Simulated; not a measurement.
Job for the program: R-CCSD(T)/aug-cc-pVDZ on CH3F (SMILES CF) with ghost functions, monomers drawn apart or pushed together.

Input:
```yaml
crystal:
  periodic: [false, false, false]
  atoms:
    - {symbol: C, position_ang: [0.36453828, -0.59179995, 4.51983784]}
    - {symbol: F, position_ang: [1.59907833, -0.21817895, 3.97707840]}
    - {symbol: H, position_ang: [0.06262464, 0.16999857, 5.23912104]}
    - {symbol: H, position_ang: [-0.35449975, -0.66491959, 3.70502085]}
    - {symbol: H, position_ang: [0.48714380, -1.55384466, 5.01817109]}
basis:
  gaussian:
    orbitals: aug-cc-pVDZ
    ghost_atoms:
      - {symbol: N, position_ang: [0.00140146, -0.17523242, 0.29841784]}
      - {symbol: H, position_ang: [0.23762390, -0.88215015, -0.38847313]}
      - {symbol: H, position_ang: [-0.14930473, 0.69280266, -0.20278622]}
      - {symbol: H, position_ang: [0.81220576, -0.04631168, 0.89496808]}
magnetization: {spin_polarized: false}
correlation: {method: ccsd_t, electrons: outside_noble_gas}
scf: {lower_state_search: off}
```

It printed:

```
WARN dft: RAYON_NUM_THREADS=1 ignored (pool sized by the plan → 1); use --threads N
Functional definition: HF
these checks for a lower state are left out or cut short: stability, starts, cluster_reference, orbital_swaps, neighbouring_geometries, increment
integrals: 0.21 GiB planned
1079 factors; integrals over basis functions are off by at most 6.2e-4 eV
mean field: 0.23 GiB planned
mean field evaluation 1: about -3783.0010 eV, gradient 2.1e1 eV
mean field evaluation 2: about -3783.0014 eV, gradient 2.1e1 eV
mean field evaluation 4: about -3783.9279 eV, gradient 2.4e0 eV
mean field evaluation 8: about -3783.9421 eV, gradient 3.3e-5 eV
mean field -3783.94214285 eV, -139.0573089015 hartree, gradient 1.3e-6 eV, S^2 0.000000; 0 other end points of the search recorded, 0 dependent functions left out
2 core orbitals not correlated
reference -3783.94214285 eV, -139.0573089015 hartree; 7, 7 occupied and 114, 114 virtual orbitals, 1079 factors
second order -9.79316949 eV of doubles, -0.00000000 eV of singles
coupled cluster: 0.62 GiB planned
cycle   1  -10.05189868 eV  change   -2.6e-1 eV  update   7.1e-2
cycle   2  -10.28805196 eV  change   -2.4e-1 eV  update   2.0e-2
cycle   3  -10.35207429 eV  change   -6.4e-2 eV  update   9.6e-3
cycle   4  -10.34978416 eV  change    2.3e-3 eV  update   1.6e-3
cycle   5  -10.34926429 eV  change    5.2e-4 eV  update   6.0e-4
cycle   6  -10.34953740 eV  change   -2.7e-4 eV  update   1.6e-4
cycle   7  -10.34954493 eV  change   -7.5e-6 eV  update   5.0e-5
cycle   8  -10.34952573 eV  change    1.9e-5 eV  update   1.6e-5
cycle   9  -10.34952743 eV  change   -1.7e-6 eV  update   5.1e-6
perturbative correction -0.25389244 eV, -0.0093303752 hartree
Total energy: -3794.54556272 eV, -139.4469773947 hartree
Checks for a lower state left out: stability, starts, cluster_reference, orbital_swaps, neighbouring_geometries, increment
```

The calculation finished and met its thresholds.

Cost: very roughly 11 core-seconds.
